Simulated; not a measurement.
Born–Oppenheimer molecular dynamics of BH$_{7}$NP (10 atoms, charge 0, multiplicity 1). It starts at the highest image of a converged band. Of that band: Neighbouring images differ by up to 1.5 eV, so the band resolves the path poorly. A vibrational analysis at the climbing image gives one clearly imaginary mode, 1153i cm⁻¹: a first-order saddle point.

Level of theory: RKS revPBE-D4/6-31G* in the program.

* ensemble: NVE (velocity Verlet)
* time step: 0.5 fs
* steps asked: 200
* starting velocities drawn for: 300 K
* seed: 6457

First frame:

```xyz
10
Properties=species:S:1:pos:R:3
B 0.034 0.199 0.364
N -0.029 -0.250 1.849
H -0.797 -0.841 2.163
H 0.837 -0.406 2.363
H 1.148 0.312 -0.089
H -0.856 -0.223 -0.335
P -0.544 2.352 0.344
H -1.781 2.523 1.053
H 0.250 3.075 1.299
H -0.352 1.117 1.515
```

Problem. How far do the bonds stretch over the last three quarters of this one trajectory? (Pairs bonded in most of those frames.)

Solution. 
```json
{"bond": "B1–H5", "mean (Å)": "1.219", "spread (Å)": "0.032", "shortest": "1.17", "longest": "1.29"}
{"bond": "B1–H6", "mean (Å)": "1.223", "spread (Å)": "0.035", "shortest": "1.16", "longest": "1.28"}
{"bond": "B1–P7", "mean (Å)": "2.020", "spread (Å)": "0.169", "shortest": "1.81", "longest": "2.30"}
{"bond": "N2–H3", "mean (Å)": "1.037", "spread (Å)": "0.045", "shortest": "0.96", "longest": "1.11"}
{"bond": "N2–H4", "mean (Å)": "1.033", "spread (Å)": "0.018", "shortest": "0.99", "longest": "1.08"}
{"bond": "N2–H10", "mean (Å)": "1.050", "spread (Å)": "0.061", "shortest": "0.94", "longest": "1.14"}
{"bond": "P7–H8", "mean (Å)": "1.445", "spread (Å)": "0.008", "shortest": "1.42", "longest": "1.47"}
{"bond": "P7–H9", "mean (Å)": "1.442", "spread (Å)": "0.012", "shortest": "1.42", "longest": "1.46"}
```

Mean temperature of the second half: 903 K. The conserved energy stayed within 0.37 meV per atom of its start (net change 0.13 meV per atom), so the integration is sound. The kinetic energy rose, since the run started high on the potential surface and went downhill. A run of 0.1 ps of so small a system gives no equilibrium averages. The orbitals stay closed-shell, which can raise the energy where a bond breaks towards radicals; this wasn't checked here.

The run took 6.3 min on 1 thread of Arm Neoverse V1 (shared host), peak memory 0.12 GiB.
